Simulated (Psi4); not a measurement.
**A workflow on C2H− (SMILES [C-]#C)**

Wanted: a structure relaxation (singlet C2H−, CAM-B3LYP/def2-SVP), then the energy (doublet C2H, UCAM-B3LYP/def2-SVP), then a geometry optimisation (doublet C2H, UCAM-B3LYP/def2-SVP), then the energy (singlet C2H−, CAM-B3LYP/def2-SVP) of C2H. 

The results are computed with Psi4 1.11.

## (1) The molecule

The species is C2H− (3 atoms), meant as a singlet with charge -1. As SMILES, `[C-]#C`. All atoms were displaced at random from a relaxed shape. The run starts from this shape.

Bond lengths: C1–C2 1.205 Å, C2–H3 1.083 Å. Angles: C1–C2–H3 173.5°.

## (2) A geometry optimisation at CAM-B3LYP/def2-SVP (density fitting) (run 1)

job.in reads:

```
memory 1600 mb

molecule {
  -1 1
  C      0.564389     0.911033     0.497380
  C     -0.033436     0.002029    -0.021109
  H     -0.534881    -0.883821    -0.391781
}

set {
  basis def2-SVP
}

energy_value, wavefunction = optimize("cam-b3lyp", return_wfn=True)
print_variables()
```

Command:

```console
$ psi4 job.in job.out -n 1
```

job.out:

```text
[...]
  Running in cs symmetry.
[...]
  Nuclear repulsion =   20.127276262034311
[...]
  Multiplicity = 1
[...]
  Nalpha       = 7
  Nbeta        = 7
[...]
    Number of basis functions: 33
[...]
   @DF-RKS iter   1:   -76.37534317661455   -5.25691e-01   2.18626e-02 ADIIS/DIIS
[...]
   @DF-RKS iter   6:   -76.59215003049391   -5.96856e-13   2.68303e-09 DIIS
[...]
    Orbital Energies [Eh]
    ---------------------
    Doubly Occupied:
       1Ap    -9.955030     2Ap    -9.947599     3Ap    -0.503799
       4Ap    -0.325506     5Ap    -0.047604     1App   -0.047604
       6Ap    -0.047027
[...]
  @DF-RKS Final Energy:   -76.59215003049391
   => Energetics <=
    Nuclear Repulsion Energy =             19.6366397475470009
    One-Electron Energy =                -145.1472828446421772
    Two-Electron Energy =                  57.0648253187041590
    DFT Exchange-Correlation Energy =      -8.1463322521029120
    Empirical Dispersion Energy =           0.0000000000000000
    VV10 Nonlocal Energy =                  0.0000000000000000
    Total Energy =                        -76.5921500304939258
[...]
  -Total Gradient:
     Atom            X                  Y                   Z
    ------   -----------------  -----------------  -----------------
       1        0.000001580263     0.000000000000    -0.000044232754
       2       -0.000003402500     0.000000000000     0.000056408365
       3        0.000001822067     0.000000000000    -0.000011867323
[...]
```

The script printed:

```text
Optimizer: Optimization complete!
```

It took 9.9 s on 1 thread of Intel Xeon 6975P-C (Granite Rapids), shared host; peak memory 0.28 GiB.

Steps, from the record of the run:

| step | energy from the first frame kept (eV) | largest force (eV/Å) |
| --- | --- | --- |
| 0 | 0.0000 | 4.0737 |
| 1 | -0.0754 | 0.2002 |
| 2 | -0.0775 | 0.1077 |
| 3 | -0.0792 | 0.0246 |
| 4 | -0.0792 | 0.0029 |

After the run. Bond lengths: C1–C2 1.243 Å, C2–H3 1.079 Å. Angles: C1–C2–H3 180.0°.

## (3) Doublet neutral C2H: a single-point energy at UCAM-B3LYP/def2-SVP (density fitting) (run 2)

input.dat reads:

```
memory 1600 mb

molecule {
  0 2
  C     -0.337484     0.581602     0.556815
  C      0.690596     0.258992    -0.062982
  H      1.582651    -0.020949    -0.600887
  units angstrom
}

set basis def2-SVP
set reference uks

E, wfn = energy('cam-b3lyp', return_wfn=True)
```

Command:

```console
$ psi4 -n 1 input.dat output.dat
```

output.dat:

```text
[...]
  Running in c1 symmetry.
[...]
  Nuclear repulsion =   19.636645280278650
[...]
  Multiplicity = 2
[...]
  Nalpha       = 7
  Nbeta        = 6
[...]
    Number of basis functions: 33
[...]
   @DF-UKS iter   1:   -76.41165026645236   -5.99579e-01   1.18890e-02 DIIS/ADIIS
[...]
   @DF-UKS iter   9:   -76.49874867849869   -1.22737e-08   7.10752e-07 DIIS
[...]
   @S^2 Observed:                7.885199219E-01
[...]
  @DF-UKS Final Energy:   -76.49874867849869
   => Energetics <=
    Nuclear Repulsion Energy =             19.6366452802786498
    One-Electron Energy =                -140.7726495556750308
    Two-Electron Energy =                  52.6040615291457954
    DFT Exchange-Correlation Energy =      -7.9668059322481177
    Empirical Dispersion Energy =           0.0000000000000000
    VV10 Nonlocal Energy =                  0.0000000000000000
    Total Energy =                        -76.4987486784986999
[...]
 Multipole Moments:
 ------------------------------------------------------------------------------------
     Multipole            Electronic (a.u.)      Nuclear  (a.u.)        Total (a.u.)
 ------------------------------------------------------------------------------------
 L = 1.  Multiply by 2.5417464519 to convert [e a0] to [Debye]
 Dipole X            :          0.0000125           -0.0000133           -0.0000008
 Dipole Y            :          0.0000812           -0.0000862           -0.0000050
 Dipole Z            :         -1.2260110            1.5296228            0.3036118
 Magnitude           :                                                    0.3036118
[...]
```

It took 3.6 s on 1 thread of Intel Xeon 6975P-C (Granite Rapids), shared host; peak memory 0.25 GiB.

## (4) Doublet neutral C2H: a geometry optimisation at UCAM-B3LYP/def2-SVP (density fitting) (run 3)

c2h.in reads:

```
memory 1.6 GB

molecule geom {
  0 2
  C     -0.337484     0.581602     0.556815
  C      0.690596     0.258992    -0.062982
  H      1.582651    -0.020949    -0.600887
  symmetry c1
}

set globals {
  basis def2-SVP
  reference uks
}

E, wfn = optimize("cam-b3lyp", return_wfn=True)
print_variables()
```

Command:

```console
$ psi4 -i c2h.in -o c2h.out -n 1
```

c2h.out:

```text
[...]
  Running in c1 symmetry.
[...]
  Nuclear repulsion =   19.636645280278650
[...]
  Multiplicity = 2
[...]
  Nalpha       = 7
  Nbeta        = 6
[...]
    Number of basis functions: 33
[...]
   @DF-UKS iter   1:   -76.41165026645236   -5.99579e-01   1.18890e-02 ADIIS/DIIS
[...]
   @DF-UKS iter   8:   -76.50104644096940   -1.70530e-12   4.43320e-09 DIIS
[...]
   @S^2 Observed:                7.799755204E-01
[...]
  @DF-UKS Final Energy:   -76.50104644096940
   => Energetics <=
    Nuclear Repulsion Energy =             20.1162615320773384
    One-Electron Energy =                -141.7243676657257652
    Two-Electron Energy =                  53.0997676791230049
    DFT Exchange-Correlation Energy =      -7.9927079864439907
    Empirical Dispersion Energy =           0.0000000000000000
    VV10 Nonlocal Energy =                  0.0000000000000000
    Total Energy =                        -76.5010464409694038
[...]
  -Total Gradient:
     Atom            X                  Y                   Z
    ------   -----------------  -----------------  -----------------
       1       -0.000000001281    -0.000000787047     0.000130666623
       2        0.000000000097     0.000001630179    -0.000144984896
       3        0.000000001178    -0.000000843560     0.000014703277
[...]
```

On the terminal:

```text
Optimizer: Optimization complete!
```

Wall time 12 s (1 thread of Intel Xeon 6975P-C (Granite Rapids), shared host); peak memory 0.29 GiB.

The path in brief:

| step | energy from the first frame kept (eV) | largest force (eV/Å) |
| --- | --- | --- |
| 0 | 0.0000 | 3.4151 |
| 1 | -0.0610 | 0.6104 |
| 2 | -0.0625 | 0.0659 |
| 3 | -0.0625 | 0.0075 |

After the run. Bond lengths: C1–C2 1.208 Å, C2–H3 1.076 Å. Angles: C1–C2–H3 180.0°.

## (5) The energy at CAM-B3LYP/def2-SVP (density fitting) (run 4)

calc.dat reads:

```
memory 1.6 GB

molecule system {
  -1 1
  C     -0.322172     0.576797     0.547581
  C      0.676651     0.263368    -0.054577
  H      1.566370    -0.015840    -0.591017
}

set basis def2-SVP

e_tot = energy("cam-b3lyp")
```

Command:

```console
$ psi4 calc.dat calc.out -n 1
```

calc.out:

```text
[...]
  Running in c1 symmetry.
[...]
  Nuclear repulsion =   20.116258636829112
[...]
  Multiplicity = 1
[...]
  Nalpha       = 7
  Nbeta        = 7
[...]
    Number of basis functions: 33
[...]
   @DF-RKS iter   1:   -76.37808153385802   -5.29271e-01   1.69010e-02 ADIIS/DIIS
[...]
   @DF-RKS iter   7:   -76.58990116469708   -1.45091e-07   9.32569e-07 DIIS
[...]
    Orbital Energies [Eh]
    ---------------------
    Doubly Occupied:
       1A     -9.946589     2A     -9.935862     3A     -0.509276
       4A     -0.324974     5A     -0.051730     6A     -0.051730
       7A     -0.041651
[...]
  @DF-RKS Final Energy:   -76.58990116469708
   => Energetics <=
    Nuclear Repulsion Energy =             20.1162586368291123
    One-Electron Energy =                -146.1097602724005355
    Two-Electron Energy =                  57.5752724632276056
    DFT Exchange-Correlation Energy =      -8.1716719923532715
    Empirical Dispersion Energy =           0.0000000000000000
    VV10 Nonlocal Energy =                  0.0000000000000000
    Total Energy =                        -76.5899011646970820
[...]
 Multipole Moments:
 ------------------------------------------------------------------------------------
     Multipole            Electronic (a.u.)      Nuclear  (a.u.)        Total (a.u.)
 ------------------------------------------------------------------------------------
 L = 1.  Multiply by 2.5417464519 to convert [e a0] to [Debye]
 Dipole X            :          0.0000055           -0.0000134           -0.0000079
 Dipole Y            :          0.0000174           -0.0000426           -0.0000251
 Dipole Z            :         -0.4154302            1.5111430            1.0957128
 Magnitude           :                                                    1.0957128
[...]
```

It took 2.7 s on 1 thread of Intel Xeon 6975P-C (Granite Rapids), shared host; peak memory 0.26 GiB.

## (6) Summary of results

| quantity | value |
| --- | --- |
| run 1, CAM-B3LYP/def2-SVP: total energy at the end | -76.59215 Eh |
| run 1, CAM-B3LYP/def2-SVP: HOMO energy | -1.28 eV |
| run 1, CAM-B3LYP/def2-SVP: LUMO energy | 9.12 eV |
| run 1, CAM-B3LYP/def2-SVP: HOMO–LUMO gap (to an unbound level, set by the basis) | 10.40 eV |
| doublet neutral C2H, run 2: total energy | -76.49875 Eh |
| doublet neutral C2H, run 2: dipole moment | 0.77 D |
| doublet neutral C2H, run 2: HOMO energy (highest over α and β) | -9.73 eV |
| doublet neutral C2H, run 2: LUMO energy (lowest over α and β) | -3.73 eV |
| doublet neutral C2H, run 2: ⟨S²⟩ | 0.789 |
| doublet neutral C2H, run 3: total energy at the end | -76.50105 Eh |
| doublet neutral C2H, run 3: dipole moment | 0.75 D |
| doublet neutral C2H, run 3: HOMO energy (highest over α and β) | -9.87 eV |
| doublet neutral C2H, run 3: LUMO energy (lowest over α and β) | -3.63 eV |
| doublet neutral C2H, run 3: ⟨S²⟩ | 0.780 |
| run 4, CAM-B3LYP/def2-SVP: total energy | -76.58990 Eh |
| run 4, CAM-B3LYP/def2-SVP: HOMO energy | -1.13 eV |
| run 4, CAM-B3LYP/def2-SVP: LUMO energy | 9.16 eV |
| run 4, CAM-B3LYP/def2-SVP: HOMO–LUMO gap (to an unbound level, set by the basis) | 10.29 eV |
| adiabatic ionisation energy (to the doublet neutral, no zero-point term) | 2.479 eV |

What this shows: The adiabatic ionisation energy (to the doublet neutral, no zero-point term) is 2.48 eV (57 kcal/mol). The optimisation (run 1, CAM-B3LYP/def2-SVP) took 5 steps and changed the energy by -0.079 eV. The optimisation (doublet neutral C2H, run 3) took 4 steps and changed the energy by -0.063 eV.
